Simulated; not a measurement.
# CCl2F: rigid scan of one bond length, by script

How does the energy of CCl2F change as one bond is stretched? Aim: a rigid scan of one bond length, for CCl2F, run from a script. SMILES: F[C](Cl)Cl.

Program: an electronic-structure code, driven from Python. Level of theory: r2SCAN/def2-SVP. These are calculated values, not measurements.

### Step 1. Starting point

Bond lengths: F1–C2 1.400 Å, C2–Cl3 1.730 Å, C2–Cl4 1.713 Å. Angles: F1–C2–Cl3 119.7°, F1–C2–Cl4 118.9°, Cl3–C2–Cl4 121.3°.

The script holds or builds the structure itself.

### Step 2. Script

scan_ccl2f.py reads:

```python
"""Stretching a bond of CCl2F, the rest held rigid."""

import dft as az
import matplotlib.pyplot as plt
import numpy as np

GEOMETRY = """
F     1.26300   -0.03020    0.77250
C     0.06710   -0.00770    0.04480
Cl   -1.03020   -1.34090    0.15540
Cl   -0.24440    1.31850   -0.99290
"""


def main() -> None:
    molecule = az.Crystal.molecule()
    for line in GEOMETRY.strip().splitlines():
        symbol, *xyz = line.split()
        molecule = molecule.atom(symbol, [float(v) for v in xyz])

    symbols = [site.symbol for site in molecule.cartesian_sites]
    start = np.array([site.position_ang for site in molecule.cartesian_sites])
    axis = (start[2] - start[1]) / np.linalg.norm(start[2] - start[1])
    moving = [2]
    lengths, energies = [1.47, 1.59, 1.73, 1.9, 2.16, 2.6, 3.11, 3.81], []
    for length in lengths:
        xyz = start.copy()
        xyz[moving] += (length - np.linalg.norm(start[2] - start[1])) * axis
        point = az.Crystal.molecule()
        for symbol, xyz in zip(symbols, xyz):
            point = point.atom(symbol, xyz.tolist())
        setup = (
            point.calculation()
            .basis(gaussian="def2-SVP")
            .functional("r2scan")  # exchange and correlation
            .spin("collinear", total=1)
        )
        summary = setup.run(threads=1, pin="off").report
        energies.append(summary["free_energy_ev"])
        print(f"r = {length:6.3f} A  E = {energies[-1]:.5f} eV  <S^2> = {abs(summary['mean_field']['state']['spin_squared']):.3f}")

    print("energy above the lowest point (eV):", [round(e - min(energies), 3) for e in energies])
    plt.figure(figsize=(4.5, 3))
    plt.plot(lengths, np.array(energies) - min(energies), "o-")
    plt.xlabel("bond length (A)")
    plt.ylabel("E - E(min) (eV)")
    plt.tight_layout()
    plt.savefig("scan.png", dpi=100)


if __name__ == "__main__":
    main()
```

### Step 3. Running it

The run is started by

```bash
$ python scan_ccl2f.py
```

Standard output:

```text
r =  1.470 A  E = -28781.80017 eV  <S^2> = 0.756
r =  1.590 A  E = -28782.63702 eV  <S^2> = 0.757
r =  1.730 A  E = -28782.77487 eV  <S^2> = 0.758
r =  1.900 A  E = -28782.37550 eV  <S^2> = 0.760
r =  2.160 A  E = -28781.40273 eV  <S^2> = 0.770
r =  2.600 A  E = -28780.57205 eV  <S^2> = 0.792
r =  3.110 A  E = -28780.19099 eV  <S^2> = 0.847
r =  3.810 A  E = -28779.94288 eV  <S^2> = 0.924
energy above the lowest point (eV): [0.975, 0.138, 0.0, 0.399, 1.372, 2.203, 2.584, 2.832]
```

Wall time 78 s (1 thread of Arm Neoverse V2, shared host); peak memory 0.28 GiB.

Lines on the test bed's own set-up are left out of the output.

### Step 4. Run by run

One row for each of the 8 runs:

```
run  distance (Å)  energy from run 3 (eV)  <S²>  SCF cycles  CPU time (s)
  1          1.47                  0.9747  0.76          17           4.3
  2          1.59                  0.1379  0.76          17           4.3
  3          1.73                  0.0000  0.76          16           4.4
  4          1.90                  0.3994  0.76          19           4.1
  5          2.16                  1.3721  0.77          40             7
  6          2.60                  2.2028  0.79          74            12
  7          3.11                  2.5839  0.85          59            17
  8          3.81                  2.8320  0.92          83            24
```

### Step 5. Outcome

| quantity | value |
| --- | --- |
| runs compared | 8 |
| range of energy | 2.832 eV |
| lowest point, distance (Å) | 1.73 |

The curve has its lowest point inside the range, at 1.73. The ends stand 0.975 and 2.83 eV above it. The dearest, run 8 (distance 3.81), took some 5.7 times as long as run 4 (distance 1.90). Notes:
- The rest of the molecule is held rigid at a force-field or estimated start geometry, and the basis set is modest; single-reference methods fail as a bond breaks.
- The species is open-shell (spin multiplicity 2).
